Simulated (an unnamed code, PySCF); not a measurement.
System: C4H11N, net charge 0, singlet state. 
Structure (B3LYP-D3(BJ)/def2-TZVP (unnamed code) minimum search):
SMILES: CCNCC
```xyz
16

C      2.3098    -0.6012     0.0574
C      0.9932     0.0739     0.4066
N      0.0178    -0.1038    -0.6615
C     -1.2347     0.6212    -0.4708
C     -2.1291    -0.0310     0.5766
H      2.1573    -1.6654    -0.1279
H      2.7497    -0.1614    -0.8418
H      3.0315    -0.4887     0.8680
H      1.1695     1.1411     0.6297
H      0.5908    -0.3693     1.3204
H      0.4378     0.1764    -1.5399
H     -1.0615     1.6753    -0.1927
H     -1.7573     0.6288    -1.4300
H     -1.6721    -0.0099     1.5671
H     -2.3217    -1.0723     0.3142
H     -3.0833     0.4952     0.6442
```
Charge 0, spin multiplicity 1.

PBE beside other levels, property by property. Valence correlation only, unless marked. UHF or UKS for open shells. Spin-orbit coupling is left out. Non-relativistic. CBS(X,Y): correlation extrapolated as X^-3; Hartree-Fock from the larger set. [CCSD(T)-MP2]/basis is that difference in the basis named. Rows marked 298 K are enthalpies with B3LYP-D3(BJ) harmonic zero-point and thermal terms. Enthalpies of formation rest on the atoms' values in the G2/97 table (older ones for B and Si), with no core term in the frozen-core levels. Vertical energies are electronic, to the SCF solution reached for that spin. Frequencies are from the unnamed code or PySCF. The coupled-cluster column (unnamed code) is a level with limits of its own: (a) RI-MP2/CBS(aug-cc-pVTZ,aug-cc-pVQZ)+[CCSD(T)-MP2]/aug-cc-pVTZ; (b) RI-MP2/CBS(cc-pVTZ,cc-pVQZ)+[CCSD(T)-MP2]/cc-pVTZ; (c) CCSD(T)/CBS(cc-pVTZ,cc-pVQZ).

```json
[
 {"property": "enthalpy of formation at 298 K by atomisation (kcal/mol)", "PBE/def2-TZVPD (unnamed code)": "-35.2", "SVWN5/def2-TZVPD (unnamed code)": "-213.0", "B3LYP-D3(BJ)/def2-TZVPD (unnamed code + dftd3)": "-20.0", "CAM-B3LYP/def2-TZVPD (unnamed code)": "-19.0", "coupled cluster": "-13.9 (c)", "measured": "-17.3"},
 {"property": "proton affinity at N, enthalpy at 298 K, to CC[NH2+]CC (kcal/mol)", "PBE/def2-TZVPD (unnamed code)": "225.8", "SVWN5/def2-TZVPD (unnamed code)": "219.5", "B3LYP-D3(BJ)/def2-TZVPD (unnamed code + dftd3)": "228.5", "CAM-B3LYP/def2-TZVPD (unnamed code)": "225.9", "coupled cluster": "227.7 (c)", "measured": "-"},
 {"property": "vertical ionisation energy to the doublet (eV)", "PBE/def2-TZVPD (unnamed code)": "8.42", "SVWN5/def2-TZVPD (unnamed code)": "8.59", "B3LYP-D3(BJ)/def2-TZVPD (unnamed code + dftd3)": "8.60", "CAM-B3LYP/def2-TZVPD (unnamed code)": "8.65", "coupled cluster": "8.83 (a)", "measured": "-"},
 {"property": "C-H bond dissociation enthalpy, 298 K, to C[CH]NCC + H atom (kcal/mol)", "PBE/def2-TZVPD (unnamed code)": "84.5", "SVWN5/def2-TZVPD (unnamed code)": "94.3", "B3LYP-D3(BJ)/def2-TZVPD (unnamed code + dftd3)": "87.7", "CAM-B3LYP/def2-TZVPD (unnamed code)": "88.0", "coupled cluster": "92.0 (c)", "measured": "-"},
 {"property": "C-C bond dissociation enthalpy, 298 K, to [CH3] (CH3) + [CH2]NCC (kcal/mol)", "PBE/def2-TZVPD (unnamed code)": "76.8", "SVWN5/def2-TZVPD (unnamed code)": "93.8", "B3LYP-D3(BJ)/def2-TZVPD (unnamed code + dftd3)": "75.3", "CAM-B3LYP/def2-TZVPD (unnamed code)": "75.3", "coupled cluster": "82.3 (b)", "measured": "-"},
 {"property": "C-H bond dissociation enthalpy, 298 K, to [CH2]CNCC + H atom (kcal/mol)", "PBE/def2-TZVPD (unnamed code)": "97.2", "SVWN5/def2-TZVPD (unnamed code)": "109.1", "B3LYP-D3(BJ)/def2-TZVPD (unnamed code + dftd3)": "99.4", "CAM-B3LYP/def2-TZVPD (unnamed code)": "99.5", "coupled cluster": "101.8 (c)", "measured": "-"},
 {"property": "vertical triplet-singlet gap (eV)", "PBE/def2-TZVPD (unnamed code)": "5.27", "SVWN5/def2-TZVPD (unnamed code)": "5.30", "B3LYP-D3(BJ)/def2-TZVPD (unnamed code + dftd3)": "5.50", "CAM-B3LYP/def2-TZVPD (unnamed code)": "5.69", "coupled cluster": "5.63 (a)", "measured": "-"},
 {"property": "C-N bond dissociation enthalpy, 298 K, to [CH2]C + CC[NH] (kcal/mol)", "PBE/def2-TZVPD (unnamed code)": "77.0", "SVWN5/def2-TZVPD (unnamed code)": "98.6", "B3LYP-D3(BJ)/def2-TZVPD (unnamed code + dftd3)": "75.5", "CAM-B3LYP/def2-TZVPD (unnamed code)": "75.7", "coupled cluster": "83.0 (b)", "measured": "-"}
]
```

Measured values: CRC Handbook, as tabulated in the package chemicals; they hold spin-orbit effects, and any other conformers, which all levels lack, and core correlation, which the frozen-core levels lack. This is an older compilation, not checked against later work.

As the rows show:
- enthalpy of formation at 298 K by atomisation: PBE lies 17.9 kcal/mol below the measured value.
- proton affinity at N, enthalpy at 298 K, to CC[NH2+]CC: PBE lies 1.9 kcal/mol below coupled cluster.
- vertical ionisation energy to the doublet: PBE lies 0.41 eV below coupled cluster.
- C-H bond dissociation enthalpy, 298 K, to C[CH]NCC + H atom: PBE lies 7.5 kcal/mol below coupled cluster.
- C-C bond dissociation enthalpy, 298 K, to [CH3] (CH3) + [CH2]NCC: PBE lies 5.5 kcal/mol below coupled cluster.
- C-H bond dissociation enthalpy, 298 K, to [CH2]CNCC + H atom: PBE lies 4.6 kcal/mol below coupled cluster.
- vertical triplet-singlet gap: PBE lies 0.36 eV below coupled cluster.
- C-N bond dissociation enthalpy, 298 K, to [CH2]C + CC[NH]: PBE lies 6.0 kcal/mol below coupled cluster.
